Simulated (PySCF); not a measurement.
Molecule: `C#CC(=O)OC`, C$_{4}$H$_{4}$O$_{2}$.

Atom-mapped SMILES (the numbers label the heavy atoms): `[CH:1]#[C:2][C:3](=[O:4])[O:5][CH3:6]`. Hydrogens are named by the atom that carries them.

Geometry PBE0-D3(BJ)/def2-SVP throughout; GIAO in PySCF, gas phase, one conformer, non-relativistic; equivalent atoms averaged; basis pcSseg-2.

For orientation, B3LYP gives these shifts δ (against TMS, H2O at the same level): C3 161.3, C1 78.3, C2 79.6, C6 54.5, O4 448.0, O5 199.3, H(C6) 3.64, H(C1) 2.38 ppm.

A run gave: C3 163.7, C1 85.8, C2 74.3, C6 50.8, O4 434.9, O5 149.1, H(C6) 3.55, H(C1) 3.09 ppm (shifts δ (against TMS, H2O at the same level)).

Which functional was used in that run?
A. B97-2
B. B97-D
C. HF
D. KT2
E. PBE0

## Answers

C. O5 tells them apart best: HF gives 149.1, PBE0 gives 195.5, B97-D gives 203.1, KT2 gives 199.5, B97-2 gives 192.9 ppm.

Time and hardware: 6 timed runs behind this (inputs of 10 atoms) needed 15 to 32 s of wall time each (median 26 s), on one thread of various Arm Neoverse and Intel Xeon processors (where recorded). Some hosts were shared with other jobs.
